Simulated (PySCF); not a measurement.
Gas-phase reaction: 4 SiH2 + 3 C4H6 (cyclic) → 4 H3SiCCH + C4H10 (n-butane)

Energies from PySCF, thermal terms from the rigid-rotor harmonic-oscillator model, ideal gas at 1 bar. † marks an energy on the PBE0/def2-TZVP geometry and frequencies; other levels use their own. 6-31G* has spherical d functions here. All species are closed-shell singlets. B3LYP is the form with VWN-RPA correlation.

B3LYP/def2-TZVP† gives ΔH°(298 K) = -726 kJ.

**Question.** What do ωB97X-V/def2-TZVP†, r2SCAN/def2-TZVP†, B3LYP/6-31G* give?

**Answer.** ωB97X-V/def2-TZVP†: -714 kJ; r2SCAN/def2-TZVP†: -776 kJ; B3LYP/6-31G*: -637 kJ. For scale, ΔH°(298 K) is -726 kJ at this level, -695 kJ at ωB97M-V/def2-TZVP†, and runs from -813 to -479 kJ over the 18 levels computed.
